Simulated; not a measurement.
Program: an electronic-structure code. Geometries: PBE0-D4/def2-TZVP. ΔE: electronic, gas phase. CCSD(T)/CBS adds triple-zeta CCSD(T) − MP2 to the extrapolated MP2 energy (def2 sets, frozen cores). This one scheme is used for every species. DFT in def2-TZVPP. Each species was taken in one conformer, which may not be the lowest.

Reaction (substitution at a C–C bond): `CCC(C)F` + NH₃ → `CC(N)F` + `CC`

`CCC(C)F`:

Z-matrix (Å, degrees):
```
C
C 1 1.518
H 1 1.094 2 111.1
H 1 1.092 2 111.1 3 120.0
H 1 1.091 2 110.9 3 -119.9
C 2 1.512 1 113.3 3 60.7
H 2 1.095 1 110.3 3 -60.2
H 2 1.096 1 110.4 3 -177.9
F 6 1.397 2 108.6 1 60.2
C 6 1.507 2 113.8 1 -179.3
H 6 1.098 2 109.8 1 -55.1
H 10 1.092 6 110.3 2 63.1
H 10 1.093 6 110.4 2 -56.8
H 10 1.091 6 110.6 2 -177.0
```

NH₃:

```xyz
4

N    -0.012    0.185    0.212
H    -0.706    0.383   -0.498
H     0.892    0.194   -0.245
H    -0.174   -0.762    0.531
```

`CC(N)F`:

Z-matrix (Å, degrees):
```
C
C 1 1.506
H 1 1.093 2 110.0
H 1 1.090 2 110.1 3 -119.9
H 1 1.090 2 110.3 3 119.5
N 2 1.409 1 112.2 3 57.8
F 2 1.415 1 107.3 3 -65.5
H 2 1.094 1 111.6 3 -179.6
H 6 1.011 2 112.2 1 -179.3
H 6 1.012 2 111.8 1 -56.1
```

`CC`:

Z-matrix (Å, degrees):
```
C
C 1 1.519
H 1 1.093 2 111.4
H 1 1.093 2 111.4 3 120.0
H 1 1.093 2 111.4 3 -120.0
H 2 1.093 1 111.4 3 180.0
H 2 1.093 1 111.4 3 -60.0
H 2 1.093 1 111.4 3 60.0
```

(1) Is it downhill or uphill in electronic energy at CCSD(T)/CBS, and by how much? (Estimate.)

(2) What do these levels give: PBE-D4, B97M-V, r2SCANh-D4, PBE, CCSD(T)/def2-SVP, MP2/CBS(def2)? (An estimate is asked.)

(3) What do rigid-rotor, harmonic-oscillator terms from PBE0-D4/def2-TZVP frequencies (298.15 K, 1 bar) make of the CCSD(T)/CBS value? (Estimate.)

Largest T1 diagnostic among the species: 0.010.

## Answers

(1) The program gave: Uphill: ΔE = +7.0 kJ/mol.

(2) Computed: PBE-D4 -2.4, B97M-V 1.7, r2SCANh-D4 -0.4, PBE -5.5, CCSD(T)/def2-SVP -6.7, MP2/CBS(def2) 8.2 kJ/mol.

(3) The program gave: ΔZPE = +3.6 kJ/mol, ΔH = +8.1 kJ/mol, ΔS = -1 J/(mol·K), ΔG = +8.3 kJ/mol.

Leaving LDA and LC-ωPBE aside and taking each functional with its dispersion term where it has one, the values, not all of them listed here, spread over 4.8 kJ/mol, from BLYP-D4 to B97M-V. From BLYP to BHLYP (50 % exact exchange), in def2-TZVPP and without D4, ΔE moves by +4.8 kJ/mol.

Wall-clock times of runs on species here (4 to 14 atoms): BLYP-D4/def2-TZVPP single point (4 runs), 0.46 to 2.6 s each; PBE0-D4/def2-TZVPP single point (4 runs), 0.46 to 3.3 s each; CCSD(T)/def2-SVP single point (4 runs), 0.5 to 10 s each; r2SCANh-D4/def2-TZVPP single point (4 runs), 1.1 to 6 s each; PBE0-D4/def2-TZVP relaxation (4 runs), 2.4 to 23 s each; PBE0-D4/def2-TZVP vibrational analysis (4 runs), 7.5 s to 3.2 min each. They ran on 2 to 4 threads of AMD EPYC 7R13 or Arm Neoverse V2 (where recorded). Some hosts were shared, so the times are rough. The program was a development build.
